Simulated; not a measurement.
Input:

Input:
```yaml
crystal:
  periodic: [false, false, false]
  atoms:
    - {symbol: O, position_ang: [-0.17275728, -0.19610534, 1.60660394]}
    - {symbol: C, position_ang: [-0.04018011, -0.08661892, 0.34934686]}
    - {symbol: C, position_ang: [0.06293906, 1.20770136, -0.31886733]}
    - {symbol: C, position_ang: [0.01371491, -1.32849400, -0.41676987]}
    - {symbol: H, position_ang: [-0.30379689, 2.03639576, 0.28619498]}
    - {symbol: H, position_ang: [0.30654356, -2.17091716, 0.20832397]}
    - {symbol: H, position_ang: [-0.43085528, 1.19980018, -1.29046807]}
    - {symbol: H, position_ang: [1.12065810, 1.39975583, -0.53573489]}
    - {symbol: H, position_ang: [0.64770191, -1.24212650, -1.29704374]}
    - {symbol: H, position_ang: [-0.99482763, -1.54754536, -0.78672529]}
    - {symbol: H, position_ang: [-0.23423246, 0.62622864, 2.13333887]}
basis:
  gaussian:
    orbitals: def2-TZVP
hamiltonian:
  xc: b3lyp
  dispersion: d3bj
total_charge: 1
relax: {f_tol: 0.002, max_steps: 150}
```

Q: Which total energy does the run end on?

A: -193.57237 Eh (B3LYP-D3(BJ)/def2-TZVP). The basis has 166 functions. The run takes about 40 core-seconds (a rough figure).
